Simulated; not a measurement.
**How the smallest direct gap on the k points sampled of cubic perovskite BaTiO₃ (cubic high-temperature phase) moves with the method**

No measured value is used here.

```tsv
level (code)	value (eV)
LDA+SOC	1.77
PBEsol+SOC	1.81
r²SCAN+SOC	2.22
dielectric-dependent PBE hybrid	3.14
PBE0	4.02
r²SCAN0	4.31
Hartree–Fock	11.95
```

At these levels the smallest gap is indirect and lower: LDA+SOC 1.71, PBEsol+SOC 1.75, r²SCAN+SOC 2.14, dielectric-dependent PBE hybrid 3.06, PBE0 3.95, r²SCAN0 4.24 eV. Computed values are for a static lattice. Levels without +SOC have no spin–orbit coupling; where heavier elements are present it shifts gaps, mostly down, and can invert bands.  The dielectric-dependent PBE hybrid took an exact-exchange fraction of 0.150 (1/ε∞ as computed). Values are at the measured cell. Cutoffs and k meshes differ between the levels. The program's density-functional and Hartree–Fock values are scalar-relativistic unless marked +SOC, with PAW data made under PBE.

The program is an electronic-structure code.
